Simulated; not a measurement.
Conformers of C4H11N (`CCCNC`), each relaxed with PBE0-D4/def2-TZVP. CBS adds the triple-zeta coupled-cluster correction to the MP2 limit.

Not all of them had a frequency check.

Conformer A:

Cartesian coordinates in Å:
```
C 1.524 -1.077 0.674
C 0.522 -0.024 1.109
C 0.203 0.987 0.017
N -0.370 0.372 -1.166
C -1.749 -0.030 -1.011
H 1.161 -1.617 -0.202
H 1.715 -1.799 1.471
H 2.480 -0.618 0.403
H 0.902 0.526 1.977
H -0.403 -0.505 1.445
H -0.458 1.767 0.436
H 1.132 1.483 -0.284
H -0.286 1.003 -1.950
H -2.405 0.771 -0.627
H -1.825 -0.873 -0.320
H -2.144 -0.365 -1.972
```

Conformer B:

Z-matrix (Å, degrees):
```
C
C 1 1.519
H 1 1.092 2 111.7
H 1 1.094 2 111.2 3 -120.3
H 1 1.094 2 111.1 3 120.2
C 2 1.526 1 112.1 3 179.4
H 2 1.097 1 109.9 3 58.2
H 2 1.095 1 109.6 3 -58.3
N 6 1.448 2 116.9 1 -178.9
H 6 1.096 2 108.8 1 -56.4
H 6 1.097 2 109.1 1 58.8
C 9 1.446 6 115.0 2 -64.8
H 9 1.012 6 110.1 2 60.5
H 12 1.101 9 115.3 6 61.0
H 12 1.092 9 109.5 6 -177.3
H 12 1.094 9 109.1 6 -60.0
```

(1) Which is lowest in electronic energy at CCSD(T)/CBS (frozen core, def2 sets), and by how much? (An estimate is asked.)

(2) Give the energies relative to A (kJ/mol) with PBE0-D4/def2-TZVPP, PBE/def2-TZVPP, B3LYP/def2-TZVPP, CCSD/def2-TZVPP, CCSD(T)/def2-TZVPP, MP2/def2-QZVPP, HF/CBS(def2). (An estimate is asked.)

## Answers

(1) The calculation gave: A; B lies 2.0 kJ/mol higher. Gaps under about 2 kJ/mol don't settle the order.

(2) The program gave:
| level | B |
| --- | --- |
| PBE0-D4/def2-TZVPP | 2.4 |
| PBE/def2-TZVPP | 1.4 |
| B3LYP/def2-TZVPP | 1.1 |
| CCSD/def2-TZVPP | 2.4 |
| CCSD(T)/def2-TZVPP | 2.6 |
| MP2/def2-QZVPP | 2.8 |
| HF/CBS(def2) | 0.1 |

B3LYP here is the variant with VWN-RPA as its local correlation; programs differ in this.

Wall times of runs on species here (16 atoms): PBE0-D4/def2-TZVPP single point (2 runs), 2 to 3.2 s each; PBE0-D4/def2-TZVP relaxation (2 runs), 15 to 18 s each; MP2/def2-QZVPP single point (2 runs), 31 to 39 s each; PBE0-D4/def2-TZVP vibrational analysis, 2.6 min; CCSD(T)/def2-TZVPP single point (2 runs), 5.7 to 5.9 min each. They ran on 4 threads of Intel Xeon Platinum 8581C. The hosts were shared with other jobs. The program was a development build.
